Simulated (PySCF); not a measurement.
Gas-phase reaction: 2 HCl + C5H6 (cyclopentadiene) ⇌ t-C2H2Cl2 + C3H6 (cyclic)

Method: PySCF energies plus ideal-gas RRHO corrections (1 bar). † marks an energy on the PBE0/def2-TZVP geometry and frequencies; other levels use their own. 6-31G* has spherical d functions here. All species are closed-shell singlets. B3LYP is the form with VWN-RPA correlation. The harmonic model lacks anharmonicity and excited electronic states, which grow with temperature; levels with a mode under 35 cm⁻¹ are left out.

ΔH° and ΔS° at 298 K: B3LYP/6-31G* 68 kJ, -120 J/K; B3LYP/def2-TZVP† 97 kJ, -120 J/K; BLYP/def2-TZVP† 99 kJ, -120 J/K.

Q: With the heat capacities included, give log10 K (1 bar) at 800, 1400, 1600, 1800, 2000 K from B3LYP/6-31G*, B3LYP/def2-TZVP†, BLYP/def2-TZVP†.

A: 
```
T (K)  B3LYP/6-31G*  B3LYP/def2-TZVP†  BLYP/def2-TZVP†
-----  ------------  ----------------  ---------------
800           -10.8             -12.8            -12.9
1400           -9.0             -10.1            -10.1
1600           -8.7              -9.6             -9.7
1800           -8.4              -9.3             -9.3
2000           -8.2              -9.0             -9.0
```
